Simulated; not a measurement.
input.yaml

```yaml
crystal:
  lattice:
    - [3.5222800764, 0.0, 0.0]
    - [-1.7611400383, 3.0503840254, 0.0]
    - [0.0, 0.0, 11.5037667297]
  atoms:
    - { symbol: Cm, position: [0.0, 0.0, 0.0], spin: 7.0 }
    - { symbol: Cm, position: [0.0, 0.0, 0.5], spin: 7.0 }
    - { symbol: Cm, position: [0.3333333333, 0.6666666667, 0.25], spin: -7.0 }
    - { symbol: Cm, position: [0.6666666667, 0.3333333333, 0.75], spin: -7.0 }
hamiltonian:
  xc: lda
  pseudopotentials:
    kind: paw
    paw:
      Cm: "pseudopotentials/Cm.paw"
basis:
  ecutwfc: 420
  fft_grid_basis: typed
kpoints:
  mp_grid: { grid: [10, 10, 3], shift: [0, 0, 0] }
magnetization:
  spin_polarized: true
scf:
  occupations: { method: fermi_dirac, width: 0.05 }
relax:
  max_steps: 60
  f_tol: 0.01
  cell: { fix: [volume] }
```

Terminal output

```
Warning: the record states the generating functional pbe (its physics header spells it `PBE`), which answers neither for hamiltonian.xc's functional nor for the lda family's — results may be inconsistent (PPs are generated against a specific XC)
Engine: dft, aarch64-unknown-linux-gnu
Pseudopotentials: kind: paw
Pseudopotential: Cm, paw, valence charge 18, recommended cutoff 420 eV (normal) 
Functional definition: SPW92
  exchange = slater_x
  correlation = pw_c
Crystal: 4 atoms, lattice volume = 123.600 Å³
Basis set: ecut = 420 eV, 2385 PW (Γ)
Bands: 60, of which v1, the nominal top of the filled ones, is band 36 counted from 1 (35 counted from 0)
Symmetry: 24 space group operations
Space group: P63/mmc (ITA 194), of the structure as read, at distance tolerance 5.0e-5 Å
Magnetic group: BNS 194.263 (UNI 1493), of the structure as read, at distance tolerance 5.0e-5 Å
k-points: 28 of 300
Non-local potential: Cm, projectors of the file, l = 0: 3, l = 1: 2, l = 2: 2, l = 3: 3
PAW form: soft (Blöchl's): semilocal exchange-correlation on the pseudo side does not see the compensation charge
PAW frozen core: Cm, regenerated for the run's functional, and the local potential with it (the file was generated under x = pbe(κ = 0.804, μ = 0.2195149727645171), c = pbe(β = 0.06672455060314922))
PAW one-centre angular grid: Cm, 590 points (default); XC on 64 Gauss nodes
Initial density: superposition of atomic densities (chi_scale 0.1, normalization cell)
Starting moments: Σ|m| = 28 μB on 4 of 4 sites
Starting magnetic order: compensated ferrimagnet; no operation exchanges its spin sublattices
Initial wavefunctions: pseudopotential atomic-orbital guess
Functional: x = slater, c = lda
iter 1 solved again at ethr=7.60e-4 eV; its pass at ethr=3.10e-3 eV (dr2=5.47e-1 eV) is discarded
SCF iter   1: F=—  HF=-63126.462053 eV  |F-HF|=—  |Δ(HF+E_count)|=         —  Δρ=1.40e-2 (↑1.40e-2 ↓1.40e-2)  dr2=5.46e-1  dr2_m=1.10e-1  M=0.030 μB ∫|m|=28.059 μB  β_m=0.30  ethr=7.60e-4  ⟨swp⟩=1.8  Hψ=14254  notcnv=0
Mixer restart at iter 1: flushing history
spin=Collinear: Kerker preconditioning applied to the charge; magnetization (m = ρ↑ − ρ↓) channel mixes plain (no charge-response kernel on spin).
SCF iter   2: F=—  HF=-63126.362372 eV  |F-HF|=—  |Δ(HF+E_count)|=   9.97e-2  Δρ=9.06e-3 (↑9.02e-3 ↓9.06e-3)  dr2=2.66e-1  dr2_m=4.16e-2  M=0.034 μB ∫|m|=28.150 μB  β_m=0.59  ethr=7.59e-4  ⟨swp⟩=2.0  Hψ=4578  notcnv=0
SCF iter   3: F=—  HF=-63126.250069 eV  |F-HF|=—  |Δ(HF+E_count)|=   1.12e-1  Δρ=1.42e-3 (↑1.39e-3 ↓1.42e-3)  dr2=1.03e-2  dr2_m=6.05e-4  M=0.048 μB ∫|m|=28.330 μB  β_m=0.69  ethr=3.69e-4  ⟨swp⟩=2.3  Hψ=5931  notcnv=0  defer=23
...
SCF iter   7: F=—  HF=-63126.286882 eV  |F-HF|=—  |Δ(HF+E_count)|=  1.46e-11  Δρ=9.31e-8 (↑9.31e-8 ↓3.26e-8)  dr2=8.44e-12  dr2_m=3.26e-12  M=0.093 μB ∫|m|=28.174 μB  β_m=0.87  ethr=1.00e-12  ⟨swp⟩=1.7  Hψ=3771  notcnv=0
SCF iter   8: F=-63126.286882 eV  HF=-63126.286882 eV  |F-HF|=7.28e-12  |Δ(HF+E_count)|=  1.46e-11  Δρ=4.75e-8 (↑4.09e-8 ↓4.75e-8)  dr2=9.26e-12  dr2_m=5.97e-13  M=0.093 μB ∫|m|=28.174 μB  ethr=1.00e-12  ⟨swp⟩=2.0  Hψ=8676  notcnv=0
SCF 4 converged in 8 iterations: F = -63126.286882 eV  dr2 = 9.26e-12
relax step   4: F+E_penalty+E_count = -63126.28688181 eV  Δ(F+E_penalty+E_count) = +6.277e-5 eV  max|allowed force component| = 3.701e-17 eV/Å  Δτ_max = 0.0000 Å  P = -6.591 GPa  Ω = 123.600 Å³  fix = [volume]  reactions: volume -6.591 GPa  stress off target by 1.21e-2 GPa on what of the cell is left free  SCF on the basis re-selected at this cell (its energy is not comparable with the rows above)  (8 SCF iters)
basis re-selected at this cell: Δ(F+E_penalty+E_count) = +6.277e-5 eV, ΔP = -0.001 GPa vs the last step (what re-selecting the basis moved, of the pressure what is left beyond the Pulay correction that the steps carried, after the strain that the cell walked since its last selection, with what the two solves' SCF thresholds leave and, on support functions, any second-order correction that the steps lacked; it is no measure of the basis error at this ecutwfc). This SCF's stress stands 1.21e-2 GPa from its target on what of the cell is left free (relax.cell.stress_tol is 5.00e-2 GPa) and its largest allowed force component is 3.70e-17 eV/Å (relax.f_tol is 1.00e-2 eV/Å): within both
SCF converged after 8 iterations
Magnetization: 0.0934 μB (36.0467 up, 35.9533 down)
Absolute magnetization: 28.1743 μB (∫|ρ↑−ρ↓|, with the PAW one-centre terms)
Spin contamination: 13.8528 ħ² per cell (⟨S²⟩ above its minimum at these occupations)
Per-site moments (μB) at R_I (Å): [(6.867680500382921, 1.4363568829857452), (6.867680500382918, 1.436356882985745), (-6.837013918036812, 1.4363568829857452), (-6.837013918036808, 1.436356882985745)]
Free energy (F): -63126.286882 eV
Harris-Foulkes:  -63126.286882 eV  (|F-HF|=7.28e-12)
Internal energy: -63126.238407 eV  (E = F + TS)
E sigma→0 (E₀):  -63126.262645 eV
Entropy (-TS):   -0.048475 eV (-12.119 meV/atom)
Fermi energy:    14.841551 eV
--- Per-component energies (eV) ---
  E_band       = 87.847920
  E_kinetic    = 1430.411171
  E_local      = -7095.961734  (includes V_loc(G=0)·N_el)
  E_nonlocal   = 3151.167114
  E_hartree    = 2649.503187
  E_xc         = -697.791809
  E_vxc        = -766.608681  (∫ρ·V_xc dr)
  E_paw        = -53978.199013  (= ΣΔE_a)
  E_vpaw       = -1930.166026  (= ΣTr[D̂ρ^β])
  E_aug_tail   = 0.000008  (compensation charges beyond the density's cutoff)
  E_ewald      = -8586.765261
  E_core_change = 1.397930  (= ΣΔE_core)
  E_smearing   = -0.048475  (= −TS)
  E_closure    = -0.000000  (closes the sum)
  Σ components = -63126.286882   (vs F -63126.286882, Δ=0.00e0)
--- Forces (eV/Å), atoms counted from 1 ---
  atom   1  Cm     0.00000000    -0.00000000     0.00000000
  atom   2  Cm     0.00000000     0.00000000    -0.00000000
  atom   3  Cm     0.00000000     0.00000000    -0.00000000
  atom   4  Cm    -0.00000000    -0.00000000     0.00000000
  max |Σ_I F_I| component: 1.05e-29 eV/Å
--- Stress (GPa, compression-positive) ---
       -6.596922       0.000000       0.000000
        0.000000      -6.596922       0.000000
        0.000000       0.000000      -6.578828
  P = ⅓ Tr σ = -6.5909 GPa (-65.909 kbar)
--- Relaxed structure (3 steps of the walk, 3 accepted, 1 SCFs on fresh bases) ---
  F+E_penalty+E_count = -63126.28688181 eV   max|allowed force component| = 3.701e-17 eV/Å   (the final SCF, on the basis selected at the relaxed cell)
  cell:  # Å, volume = 123.6000 Å³
    - [3.563950126535796, 5.8418132182067e-11, 0.0]
    - [-1.7819750633184894, 3.086471347371555, 0.0]
    - [0.0, 0.0, 11.236333043542176]
  atoms:
    - { symbol: Cm, position: [4.38883452302938e-35, 8.549841958600876e-35, -2.0927166614641757e-36] }
    - { symbol: Cm, position: [5.264897898822164e-35, 8.023697838049898e-35, 0.5] }
    - { symbol: Cm, position: [0.3333333333333333, 0.6666666666666666, 0.25] }
    - { symbol: Cm, position: [0.6666666666666667, 0.3333333333333333, 0.7499999999999999] }
```

Open f shells have many self-consistent states, so the state found may not be the lowest.

Run time: the run behind this (4 atoms in its input) took 45 s of wall time on 4 threads (processor not recorded). The program was a development build.
